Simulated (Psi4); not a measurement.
**S2F2 (Thio-thionyl fluoride) at B3LYP/6-31G(d) (Cartesian functions)**

Aim: the vertical ionisation energy of S2F2 (Thio-thionyl fluoride) at B3LYP/6-31G* (Cartesian functions), from 2 runs. 

Program for the calculation: Psi4 1.11.

### 1 The molecule

S2F2 has 4 atoms, charge 0, and is taken as a singlet. As SMILES, `FS(F)=S`. Geometry: relaxed at PBE0-D4/def2-TZVP.

Bond lengths: F1–S2 1.606 Å, S2–F3 1.606 Å, S2–S4 1.859 Å. Angles: F1–S2–F3 92.0°, F1–S2–S4 107.9°, F3–S2–S4 107.9°.

### 2 Energy and gradient at B3LYP/6-31G(d) (Cartesian functions)

The input, job.json:

```json
{
  "schema_name": "qcschema_input",
  "schema_version": 1,
  "molecule": {
    "schema_name": "qcschema_molecule",
    "schema_version": 2,
    "symbols": ["F", "S", "F", "S"],
    "geometry": [1.38881642, 0.63644086, 2.26587611, -0.9087504, -0.17020763, 0.45491377, 0.59235355, -2.61243298, -0.54082072, -1.07243847, 2.14618086, -2.17996916],
    "molecular_charge": 0,
    "molecular_multiplicity": 1,
    "fix_symmetry": "c1",
    "fix_com": true,
    "fix_orientation": true
  },
  "driver": "gradient",
  "model": {
    "method": "b3lyp",
    "basis": "6-31G*"
  },
  "keywords": {
    "puream": false,
    "e_convergence": 1e-09,
    "d_convergence": 1e-08,
    "scf_type": "pk",
    "dft_radial_points": 99,
    "dft_spherical_points": 590,
    "scf_properties": ["WIBERG_LOWDIN_INDICES", "QUADRUPOLE", "DIPOLE"]
  }
}
```

Command:

```sh
$ psi4 --qcschema job.json -n 1 --memory 1600MB
```

stdout (excerpt; [...] marks lines left out):

```text
[...]
  Running in c1 symmetry.
[...]
  Nuclear repulsion =  240.671041810069113
[...]
  Multiplicity = 1
[...]
  Nalpha       = 25
  Nbeta        = 25
[...]
    Number of basis functions: 68
[...]
   @RKS iter   1:  -995.88879012918596    1.56872e-01   7.36459e-03 ADIIS/DIIS
[...]
   @RKS iter  12:  -995.99973938901087   -2.38742e-12   8.13275e-09 DIIS
[...]
    Orbital Energies [Eh]
    ---------------------
    Doubly Occupied:
       1A    -89.104709     2A    -88.894333     3A    -24.745220
       4A    -24.745213     5A     -8.144237     6A     -7.961868
       7A     -6.109362     8A     -6.108351     9A     -6.099743
      10A     -5.927425    11A     -5.920106    12A     -5.917552
      13A     -1.277748    14A     -1.224684    15A     -0.874604
      16A     -0.680588    17A     -0.577895    18A     -0.538705
      19A     -0.512136    20A     -0.461298    21A     -0.458399
      22A     -0.437319    23A     -0.362547    24A     -0.307944
      25A     -0.282772
[...]
  @RKS Final Energy:  -995.99973938901087
   => Energetics <=
    Nuclear Repulsion Energy =            240.6710418100691129
    One-Electron Energy =               -1856.4109512938480293
    Two-Electron Energy =                 678.0841457492748532
    DFT Exchange-Correlation Energy =     -58.3439756545067283
    Empirical Dispersion Energy =           0.0000000000000000
    VV10 Nonlocal Energy =                  0.0000000000000000
    Total Energy =                       -995.9997393890108697
[...]
 Multipole Moments:
 ------------------------------------------------------------------------------------
     Multipole            Electronic (a.u.)      Nuclear  (a.u.)        Total (a.u.)
 ------------------------------------------------------------------------------------
 L = 1.  Multiply by 2.5417464519 to convert [e a0] to [Debye]
 Dipole X            :         13.5160929          -13.8684922           -0.3523993
 Dipole Y            :        -13.9834445           13.8316426           -0.1518019
 Dipole Z            :         12.3511505          -12.0753877            0.2757628
 Magnitude           :                                                    0.4725189
 L = 2.  Multiply by 1.3450342976 to convert [e a0^2] to [Debye ang]
 Quadrupole XX       :        -78.2372986           52.1324690          -26.1048296
 Quadrupole XY       :         40.7148998          -40.3237906            0.3911092
[...]
  -Total Gradient:
     Atom            X                  Y                   Z
    ------   -----------------  -----------------  -----------------
       1       -0.016325939231    -0.005449410716    -0.013888113759
       2        0.024510092504     0.004625605379    -0.012299719914
       3       -0.010499616864     0.018292195950     0.006624869874
       4        0.002322510843    -0.017489375411     0.019585263805
[...]
```

The result, in JSON:

```text
{
 "driver": "gradient",
 "model": {
  "method": "b3lyp",
  "basis": "6-31G*"
 },
 "success": true,
 "return_result": [-0.016325939231462416, -0.00544941071636941, -0.013888113759482998, 0.024510092503934294, 0.004625605379040776, -0.012299719914494883, -0.010499616864110786, 0.018292195949878853, 0.006624869873973788, 0.002322510843316944, -0.017489375411205654, 0.019585263805388192],
 "properties": {
  "calcinfo_nbasis": 68,
  "calcinfo_nmo": 68,
  "calcinfo_nalpha": 25,
  "calcinfo_nbeta": 25,
  "calcinfo_natom": 4,
  "nuclear_repulsion_energy": 240.6710418100691,
  "return_energy": -995.9997393890109,
  "return_gradient": [-0.016325939231462416, -0.00544941071636941, -0.013888113759482998, 0.024510092503934294, 0.004625605379040776, -0.012299719914494883, -0.010499616864110786, 0.018292195949878853, 0.006624869873973788, 0.002322510843316944, -0.017489375411205654, 0.019585263805388192],
  "scf_one_electron_energy": -1856.410951293848,
  "scf_two_electron_energy": 678.0841457492749,
  "scf_xc_energy": -58.34397565450673,
  "scf_dipole_moment": [-0.35239926019406376, -0.15180187306438597, 0.27576277126778237],
  "scf_total_energy": -995.9997393890109,
  "scf_total_gradient": [-0.016325939231462416, -0.00544941071636941, -0.013888113759482998, 0.024510092503934294, 0.004625605379040776, -0.012299719914494883, -0.010499616864110786, 0.018292195949878853, 0.006624869873973788, 0.002322510843316944, -0.017489375411205654, 0.019585263805388192],
  "scf_iterations": 12
 }
}
```

It took 15 s on 1 thread of Intel Xeon at 2.70GHz, shared host; peak memory 0.62 GiB.

### 3 The doublet cation at the same level

The input, f2s2.xyz:

```xyz
4
F2S2
F      0.734930     0.336790     1.199050
S     -0.480890    -0.090070     0.240730
F      0.313460    -1.382440    -0.286190
S     -0.567510     1.135710    -1.153590
```

The input, run.py:

```python
import psi4

psi4.set_memory(1600000000)
psi4.set_num_threads(1)
psi4.core.set_output_file('run.log', False)

with open('f2s2.xyz') as f:
    atoms = ''.join(f.readlines()[2:])
m = psi4.geometry('1 2\n' + atoms + 'symmetry c1\nno_reorient\nno_com')

psi4.set_options({
    'basis': '6-31G*',
    'reference': 'uks',
    'puream': False,
    'e_convergence': 1e-09,
    'd_convergence': 1e-08,
    'scf_type': 'pk',
    'dft_radial_points': 99,
    'dft_spherical_points': 590,
    'maxiter': 100,
})

result, w = psi4.gradient('b3lyp', return_wfn=True)
psi4.oeprop(w, 'WIBERG_LOWDIN_INDICES', 'MULLIKEN_CHARGES', 'QUADRUPOLE')
print('gradient / Eh bohr^-1')
print(result.np.round(6))
print(f'energy = {w.energy():.10f} Eh')
```

Command:

```sh
$ python run.py
```

run.log (excerpt; [...] marks lines left out):

```text
[...]
  Running in c1 symmetry.
[...]
  Nuclear repulsion =  240.671041710624763
[...]
  Multiplicity = 2
[...]
  Nalpha       = 25
  Nbeta        = 24
[...]
    Number of basis functions: 68
[...]
   @UKS iter   1:  -995.51668330564871    5.28978e-01   6.89414e-03 DIIS/ADIIS
[...]
   @UKS iter  15:  -995.61729465433552   -1.13687e-12   4.01482e-09 DIIS
[...]
   @S^2 Observed:                7.554019672E-01
[...]
  @UKS Final Energy:  -995.61729465433552
   => Energetics <=
    Nuclear Repulsion Energy =            240.6710417106247633
    One-Electron Energy =               -1842.5082135283450953
    Two-Electron Energy =                 664.2673928926932376
    DFT Exchange-Correlation Energy =     -58.0475157293083441
    Empirical Dispersion Energy =           0.0000000000000000
    VV10 Nonlocal Energy =                  0.0000000000000000
    Total Energy =                       -995.6172946543355238
[...]
  -Total Gradient:
     Atom            X                  Y                   Z
    ------   -----------------  -----------------  -----------------
       1        0.011981421178    -0.000578224340     0.002184541078
       2       -0.028864629167     0.045261294203    -0.044191402899
       3        0.010832845444    -0.005286131281    -0.001879856252
       4        0.006057628757    -0.039418248027     0.043909331376
[...]
 Multipole Moments:
 ------------------------------------------------------------------------------------
     Multipole            Electronic (a.u.)      Nuclear  (a.u.)        Total (a.u.)
 ------------------------------------------------------------------------------------
 L = 1.  Multiply by 2.5417464519 to convert [e a0] to [Debye]
 Dipole X            :         12.8398247          -13.8684922           -1.0286675
 Dipole Y            :        -12.9900634           13.8316425            0.8415791
 Dipole Z            :         11.3931662          -12.0753877           -0.6822215
 Magnitude           :                                                    1.4939338
 L = 2.  Multiply by 1.3450342976 to convert [e a0^2] to [Debye ang]
 Quadrupole XX       :        -73.5345013           52.1324690          -21.4020323
 Quadrupole XY       :         39.3901881          -40.3237906           -0.9336025
[...]
```

Standard output:

```text
gradient / Eh bohr^-1
[[ 0.011981 -0.000578  0.002185]
 [-0.028865  0.045261 -0.044191]
 [ 0.010833 -0.005286 -0.00188 ]
 [ 0.006058 -0.039418  0.043909]]
energy = -995.6172946543 Eh
```

It took 19 s on 1 thread of Intel Xeon at 2.70GHz, shared host; peak memory 0.62 GiB.

### 4 Results

Level: B3LYP/6-31G* (Cartesian functions).

| quantity | value |
| --- | --- |
| singlet S2F2: total energy | -995.99974 Eh |
| singlet S2F2: dipole moment | 1.20 D |
| singlet S2F2: HOMO energy | -7.69 eV |
| singlet S2F2: LUMO energy | -2.17 eV |
| singlet S2F2: HOMO–LUMO gap | 5.52 eV |
| singlet S2F2: largest force on an atom | 1.430 eV/Å |
| doublet cation: total energy | -995.61729 Eh |
| doublet cation: HOMO energy (highest over α and β) | -15.78 eV |
| doublet cation: LUMO energy (lowest over α and β) | -13.10 eV |
| doublet cation: ⟨S²⟩ | 0.755 |
| doublet cation: largest force on an atom | 3.575 eV/Å |
| vertical ionisation energy (to the doublet cation) | 10.407 eV |

The vertical ionisation energy comes to 10.41 eV (1004 kJ/mol). The largest force (singlet S2F2) is 1.43 eV/Å: the shape isn't a stationary point for this species at this level. −ε(HOMO) before ionisation, 7.69 eV, is 2.71 eV below this ionisation energy. Mulliken charges (doublet cation) run from -0.21 on F3 to +1.03 on S2.
